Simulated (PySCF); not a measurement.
Computed with B3LYP-D3(BJ)/def2-TZVP // TPSS-D3(BJ)/def2-SVP (PySCF). Gas-phase values, no solvent. B3LYP has the VWN-RPA correlation part, as in Gaussian. 

Reference species (SMILES): `c1ccncc1` (neutral, multiplicity 1).

dipole moment: 2.24 D
HOMO: -7.20 eV

Changed species: `S` (free ligand H2S; the reference has free ligand pyridine).

Give the shifts of the dipole moment and HOMO.

the dipole moment falls by 1.13 D, to 1.11 D; the HOMO hardly moves.
